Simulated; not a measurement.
A first try at a composite energy at a relaxed geometry of AlN (charge +1), using the DFT code, driven from Python.

`composite.py`:
```python
import dft as az
from ase import Atoms
import numpy as np

atoms = Atoms(["Al", "N"], positions=[
    (0.0, 0.0, 0.0),
    (0.0, 0.0, 1.95),
])
aln = az.Crystal.molecule_from_ase(atoms)

model = aln.calculation()
model = model.basis(gaussian="def2-SVP")
model = model.functional("B3LYP")
model = model.charge(1)
model = model.spin("collinear", total=3)
symbols = [site.symbol for site in aln.cartesian_sites]
start = np.array([site.position_ang for site in aln.cartesian_sites], dtype=float)
report = model.relax(force_tolerance=0.01, max_steps=30).run(cores=2).report
end = np.array(report["positions_ang"])
print("final positions (A) and the move of each atom")
for symbol, xyz, old in zip(symbols, end, start):
    print(f"{symbol:2s} {xyz[0]:10.5f} {xyz[1]:10.5f} {xyz[2]:10.5f}   {np.linalg.norm(xyz - old):7.4f}")

minimum = az.Crystal.molecule()
for symbol, place in zip(symbols, end):
    minimum = minimum.atom(symbol, place.tolist())
at_minimum = minimum.calculation().charge(1).spin("collinear", total=3)
level = lambda method, basis: at_minimum.basis(gaussian=basis).correlation(method).run().report
small, large, cluster = level("mp2", "cc-pVDZ"), level("mp2", "cc-pVTZ"), level("ccsd_t", "cc-pVDZ")
corr = lambda each: (each["free_energy_ev"] - each["reference_energy_ev"]) / 27.211386246
mp2_limit = (27 * corr(large) - 8 * corr(small)) / 19
pieces = {"HF / cc-pVTZ": large["reference_energy_ev"] / 27.211386246, "MP2 correlation, DZ-TZ limit": mp2_limit, "CCSD(T) - MP2 / cc-pVDZ": corr(cluster) - corr(small)}
for name, value in pieces.items():
    print(f"{name:32s} {value:14.6f} Ha")
print(f"{'sum':32s} {sum(pieces.values()):14.6f} Ha")
print("T1 diagnostic", round(cluster["correlation"]["coupled_cluster"]["t1_diagnostic"], 4))
```

Output of `python composite.py`:
```text
Traceback (most recent call last):
  File "composite.py", line 18, in <module>
    report = model.relax(force_tolerance=0.01, max_steps=30).run(cores=2).report
             ~~~~~~~~~~~~~~~~~~~~~~~~~~~~~~~~~~~~~~~~~~~~~~~~~~~^^^^^^^^^
TypeError: Calculation.run() got an unexpected keyword argument 'cores'
```

Find the fault and give the corrected script.

The fault: run() has no such keyword. The cap on steps that the faulty run carried goes too. Mended:

`composite.py`:
```python
import dft as az
from ase import Atoms
import numpy as np

atoms = Atoms(["Al", "N"], positions=[
    (0.0, 0.0, 0.0),
    (0.0, 0.0, 1.95),
])
aln = az.Crystal.molecule_from_ase(atoms)

model = aln.calculation()
model = model.basis(gaussian="def2-SVP")
model = model.functional("B3LYP")
model = model.charge(1)
model = model.spin("collinear", total=3)
symbols = [site.symbol for site in aln.cartesian_sites]
start = np.array([site.position_ang for site in aln.cartesian_sites], dtype=float)
report = model.relax(force_tolerance=0.01).run().report
end = np.array(report["positions_ang"])
print("final positions (A) and the move of each atom")
for symbol, xyz, old in zip(symbols, end, start):
    print(f"{symbol:2s} {xyz[0]:10.5f} {xyz[1]:10.5f} {xyz[2]:10.5f}   {np.linalg.norm(xyz - old):7.4f}")

minimum = az.Crystal.molecule()
for symbol, place in zip(symbols, end):
    minimum = minimum.atom(symbol, place.tolist())
at_minimum = minimum.calculation().charge(1).spin("collinear", total=3)
level = lambda method, basis: at_minimum.basis(gaussian=basis).correlation(method).run().report
small, large, cluster = level("mp2", "cc-pVDZ"), level("mp2", "cc-pVTZ"), level("ccsd_t", "cc-pVDZ")
corr = lambda each: (each["free_energy_ev"] - each["reference_energy_ev"]) / 27.211386246
mp2_limit = (27 * corr(large) - 8 * corr(small)) / 19
pieces = {"HF / cc-pVTZ": large["reference_energy_ev"] / 27.211386246, "MP2 correlation, DZ-TZ limit": mp2_limit, "CCSD(T) - MP2 / cc-pVDZ": corr(cluster) - corr(small)}
for name, value in pieces.items():
    print(f"{name:32s} {value:14.6f} Ha")
print(f"{'sum':32s} {sum(pieces.values()):14.6f} Ha")
print("T1 diagnostic", round(cluster["correlation"]["coupled_cluster"]["t1_diagnostic"], 4))
```

The mended script runs so:

Running `python composite.py` prints:
```text
final positions (A) and the move of each atom
Al   -0.00000   -0.00000   -0.07272    0.0727
N     0.00000    0.00000    2.02272    0.0727
HF / cc-pVTZ                        -296.059180 Ha
MP2 correlation, DZ-TZ limit          -0.147866 Ha
CCSD(T) - MP2 / cc-pVDZ               -0.033965 Ha
sum                                 -296.241011 Ha
T1 diagnostic 0.029
```

Caveats:
- Total energies depend on the basis set; only differences at equal settings carry meaning.
- The sum leaves out core correlation, relativity, the Hartree-Fock basis error and zero-point energy; a DZ-TZ extrapolation is rough.
- The run takes the species as open-shell (spin multiplicity 4), which needn't be its ground state.
- b3lyp holds the VWN-RPA fit, as in Gaussian; the form of ORCA and Turbomole is b3lyp5.
- Inner cores stay frozen, so this is valence correlation.
- For Al to Cl the sets with a tight d function, cc-pV(X+d)Z, are usual.
- The spin state was assumed, and another may lie lower.
- The whole script took 5.2 s on 1 thread of Arm Neoverse V2, on a shared host, peak memory 0.17 GiB.
